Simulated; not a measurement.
in.yaml

```yaml
crystal:
  periodic: [false, false, false]
  atoms:
    - {symbol: Ga, position_ang: [0.000000, 0.000000, 0.000000]}
    - {symbol: H, position_ang: [0.000000, 0.000000, 3.221000]}
basis:
  gaussian: {orbitals: def2-mTZVP, fitting: {mean_field: def2-universal-jkfit}}
total_charge: -1
magnetization: {spin_polarized: false, initial_magnetization: 1}
correlation: {method: fic_nevpt4_sd, electrons: valence, active_space: {window: {electrons: 1, orbitals: 3}}}
```

```sh
$ dft run in.yaml --threads 1 --pin off --events-out ev --progress --plain --max-ram 2393MiB
```

Output:

```
284 factors; integrals over basis functions are off by at most 1.3e0 eV
mean field evaluation 1: about -52346.1977 eV, gradient 1.2e1 eV
mean field evaluation 2: about -52347.0209 eV, gradient 8.7e0 eV
mean field evaluation 4: about -52347.1031 eV, gradient 3.9e-1 eV
mean field evaluation 8: about -52346.9241 eV, gradient 3.3e0 eV
mean field evaluation 16: about -52347.0223 eV, gradient 9.3e-1 eV
mean field -52347.10489445 eV, -1923.7206227290 hartree, gradient 9.6e-7 eV, S^2 0.750000; 6 other end points of the search recorded, 0 dependent functions left out
reference -52347.10489445 eV, -1923.7206227290 hartree; 17, 16 occupied and 22, 23 virtual orbitals, 284 factors
state -52347.10489445 eV, -1923.7206227290 hartree
state -52347.10489445 eV, -1923.7206227290 hartree; corrected -52352.20016897 eV, -1923.9078706140 hartree
WARN: 2 active orbitals are nearly empty or full. The corrections depend on them more than the energy does, and are more stable in an active space without them
Total energy: -52352.20016897 eV, -1923.9078706140 hartree
```

Natural occupations: 1.0000 0.0000 0.0000.

Ran on 1 thread of Arm Neoverse V2, shared host: 0.84 s wall, 0.19 GiB peak host memory.
